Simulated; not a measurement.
Input file for the program: R-B2PLYP/def2-TZVPPD on C2H4 (SMILES C=C). Files ending in .json are basis or fitting sets from the Basis Set Exchange.

Input:
```yaml
crystal:
  periodic: [false, false, false]
  atoms:
    - {symbol: C, position_ang: [-0.31493955, -0.58443855, 2.81457201]}
    - {symbol: C, position_ang: [0.31338685, 0.58295074, 2.86477569]}
    - {symbol: H, position_ang: [-1.39442967, -0.65328000, 2.87638722]}
    - {symbol: H, position_ang: [0.22484403, -1.51824693, 2.71351758]}
    - {symbol: H, position_ang: [1.39300471, 0.65215899, 2.80695520]}
    - {symbol: H, position_ang: [-0.22673489, 1.51626397, 2.96956049]}
basis:
  gaussian:
    orbitals: def2-TZVPPD.json
hamiltonian:
  xc: {name: B2PLYP}
magnetization: {spin_polarized: false}
correlation: {electrons: outside_noble_gas}
scf: {lower_state_search: off}
```

Output:

```
WARN dft: RAYON_NUM_THREADS=1 ignored (pool sized by the plan → 1); use --threads N
Functional definition: B2PLYP
these checks for a lower state are left out or cut short: stability, starts, cluster_reference, orbital_swaps, neighbouring_geometries, increment
integrals: 0.12 GiB planned
805 factors; integrals over basis functions are off by at most 8.8e-4 eV
mean field: 0.44 GiB planned
mean field evaluation 1: about -2131.1269 eV, gradient 3.6e1 eV
mean field evaluation 2: about -2131.1283 eV, gradient 3.6e1 eV
mean field evaluation 4: about -2134.2176 eV, gradient 1.2e0 eV
mean field evaluation 8: about -2134.2218 eV, gradient 1.7e-3 eV
mean field -2134.22177920 eV, -78.4312037582 hartree, gradient 4.8e-6 eV, S^2 0.000000; 0 other end points of the search recorded, 0 dependent functions left out
2 core orbitals not correlated
reference -2134.22189865 eV, -78.4312081479 hartree; 6, 6 occupied and 134, 134 virtual orbitals, 805 factors
second order -11.10360983 eV of doubles, -0.00000000 eV of singles
Total energy: -2137.21987330 eV, -78.5413816843 hartree
Checks for a lower state left out: stability, starts, cluster_reference, orbital_swaps, neighbouring_geometries, increment
```

The run converged.

Cost: very roughly 1.6 core-seconds.
